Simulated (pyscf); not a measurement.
•O–AsH₂ (SMILES [O][AsH2]) + H₂ (SMILES [H][H]) → HO–AsH₂ (SMILES O[AsH2]) + H• (SMILES [H]), a hydrogen abstraction (doublet surface; H–H broken, H–O formed). Structures and frequencies: ωB97X-D3(BJ)/def2-SVP in PySCF. Energies in kcal/mol from the separated reactants.

Small-basis levels: PySCF, no dispersion term, spherical d functions. Open shells are spin-unrestricted. 

### Question
Quick HF/STO-3G single points give ΔE‡ = 26.3 kcal/mol and ΔE = +31.0 kcal/mol. What does ωB97M-D3(BJ)/def2-TZVP give, and how far is the quick result from it?

### Answer
ωB97M-D3(BJ)/def2-TZVP gives ΔE‡ = 13.1 kcal/mol and ΔE = +1.0 kcal/mol. HF/STO-3G lies 13.2 kcal/mol over it in the barrier and 30.0 kcal/mol over it in the reaction energy, so on this step it does not hold to within 3.0 kcal/mol. At HF/STO-3G this geometry lies under one side, so its ΔE‡ may be no barrier of that level. ωB97M-D3(BJ)/def2-TZVP has limits of its own. •O–AsH₂ lies 33.4 kcal/mol over its isomer HO–AsH• (electronic energy, ωB97M-D3(BJ)/def2-TZVP). One saddle was located; it need not be the lowest between these sides. The angle at the transferred H is 169°. In the def2 sets elements up to Kr have no core potential.
